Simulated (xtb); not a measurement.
xtb input:

```bash
xtb mol.xyz --gfn 2 --ohess tight --chrg -1 --uhf 1
```
mol.xyz:
```
5

C     -0.03278673     0.01251139     0.02634662
H     -0.70227089    -0.26833872    -0.75336872
H      0.10579558     1.06646803     0.02054744
H     -0.38587043    -0.35592967     0.95216093
H      0.99115420    -0.48981747    -0.18204938
```

What final total energy does it print?

-4.20174 Eh (GFN2-xTB). This is not the energy of an intact methane anion: during the optimisation of the doublet one C–H bond breaks, leaving a loose CH3···H⁻ complex with a charge of -0.70 e on the departing hydrogen. Real methane does not bind an extra electron.
